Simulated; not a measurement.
Antifluorite Na2Se, treated with RPBE (plane waves, PAW).

Numerical settings: plane-wave cutoff 520 eV, 8×8×8 k mesh, Fermi–Dirac smearing 0.01 eV, scalar-relativistic PAW data made under PBE.

Equation-of-state points:

```json
[
 {"V (Å³/atom)": "26.477", "E − E_lowest (meV/atom)": "7.50", "P (GPa)": "1.508"},
 {"V (Å³/atom)": "27.041", "E − E_lowest (meV/atom)": "3.20", "P (GPa)": "0.950"},
 {"V (Å³/atom)": "27.604", "E − E_lowest (meV/atom)": "0.76", "P (GPa)": "0.447"},
 {"V (Å³/atom)": "28.167", "E − E_lowest (meV/atom)": "0.00", "P (GPa)": "-0.007"},
 {"V (Å³/atom)": "28.731", "E − E_lowest (meV/atom)": "0.75", "P (GPa)": "-0.415"},
 {"V (Å³/atom)": "29.294", "E − E_lowest (meV/atom)": "2.87", "P (GPa)": "-0.783"},
 {"V (Å³/atom)": "29.857", "E − E_lowest (meV/atom)": "6.22", "P (GPa)": "-1.116"}
]
```

Problem. Fit the third-order Birch–Murnaghan equation and give B0 and B′.

Solution. V0 = 28.159 Å³/atom, B0 = 21.5 GPa, B′ = 4.2 (fit to the energies at full precision).

Note: the volume lies 7 % above that of the published cell.

The computed numbers hold no vibrational or temperature effects.
